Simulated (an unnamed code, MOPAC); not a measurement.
Reaction (SMILES): C=CCl -> [CH]=CCl + H atom (the C-H bond breaks)

Wanted: bond dissociation energy (enthalpy at 298 K), in kcal/mol. Set-up: dispersion terms only where a functional's name holds one; open shells spin-unrestricted; no spin-orbit coupling; non-relativistic; 6-31G* and kin with 6d, 5d where marked. Ab initio and DFT rows: single points at B3LYP-D3(BJ) geometries (unnamed code), with unscaled harmonic terms from B3LYP/6-31G* at its own minima. Semi-empirical rows: MOPAC heats of formation at their own minima for 298 K.

```tsv
species	coefficient	E at B3LYP/6-31G* (unnamed code), Eh	E at wB97M-V/def2-TZVPD (unnamed code), Eh	H(298 K) - E, kcal/mol	heat of formation at PM6 (MOPAC), kcal/mol
C=CCl	-1	-538.18521	-538.16849	29.69	5.85
[CH]=CCl	+1	-537.49804	-537.48445	21.07	48.79
H atom	+1	-0.50027	-0.49411	1.48	52.10
```

 1 Eh = 627.5095 kcal/mol.

### Question
Work the quantity out at each level.

### Answer

- B3LYP/6-31G*: the sum of coefficient times E is 0.18690 Eh, or 117.28 kcal/mol; the thermal terms add -7.14. Result: 110.1 kcal/mol.
- wB97M-V/def2-TZVPD: the sum of coefficient times E is 0.18993 Eh, or 119.18 kcal/mol; the thermal terms add -7.14. Result: 112.0 kcal/mol.
- PM6: the sum of coefficient times heat of formation is 95.04 kcal/mol; it needs no thermal term.
